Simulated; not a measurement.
Zinc-blende CuBr was calculated with HSE06-D3(BJ) (PAW).

Numerical settings: plane-wave cutoff 460 eV, 8×8×8 k mesh, Fermi–Dirac smearing 0.01 eV, no spin polarisation, scalar-relativistic PAW data made under PBE.

On both sides of the equilibrium volume: at 21.875 Å³/atom the pressure is 0.85 GPa and the direct gap at Γ 2.235 eV; at 22.771 Å³/atom they are -1.11 GPa and 2.189 eV. The fitted bulk modulus is 49.7 GPa.

Q: Work out the volume deformation potential of this gap and its pressure coefficient, in two ways.

A: a_V = dE_g/d ln V = (2.189 − 2.235)/ln(22.771/21.875) = -1.15 eV. Since dP = −B d ln V, dE_g/dP = −a_V/B = 23 meV/GPa. Straight from the pressures: (2.235 − 2.189)/(0.85 − (-1.11)) = 23 meV/GPa. At this level and over this range the gap at Γ widens under pressure.

Spin–orbit coupling is not included.
